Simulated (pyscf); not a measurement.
HO–Ga(OH)–OH (SMILES [OH][Ga]([OH])[OH]) + H₂ (SMILES [H][H]) → HO–GaH–OH (SMILES [OH][GaH][OH]) + H₂O (SMILES O) (four-centre exchange; singlet surface; Ga–O, H–H broken, Ga–H, H–O formed). Optimised with ωB97X-D3(BJ)/def2-SVP in PySCF. Energies in eV from the separated reactants.

```tsv
level	barrier	reaction energy
ωB97X-D3(BJ)/def2-TZVP	1.04	+0.37
PBE/def2-TZVP	[?]	[?]
PBE0-D3(BJ)/def2-TZVP	[?]	+0.29
M06-2X/def2-TZVP	1.05	+0.52
ωB97M-D3(BJ)/def2-TZVP	1.03	+0.30
HF/def2-TZVP	1.51	+0.29
```

Q: Complete the blanks.

A: 
- PBE/def2-TZVP, barrier: 0.86
- PBE/def2-TZVP, reaction energy: +0.31
- PBE0-D3(BJ)/def2-TZVP, barrier: 0.90

The functionals in the table span 0.18 eV in this barrier, from PBE to M06-2X. On the product side the descent ends in an adduct with a Ga–O contact, 0.69 eV under the separated species and 1.36 eV under the saddle at ωB97X-D3(BJ)/def2-TZVP. What is counted as broken (Ga–O) persists as a longer contact in the product adduct; parting that adduct is a step of its own. At the saddle there is also a short Ga–H contact that neither side keeps. This is the saddle that the search found; another between the same sides may lie lower. Elements up to Kr have no core potential and no relativistic terms here.
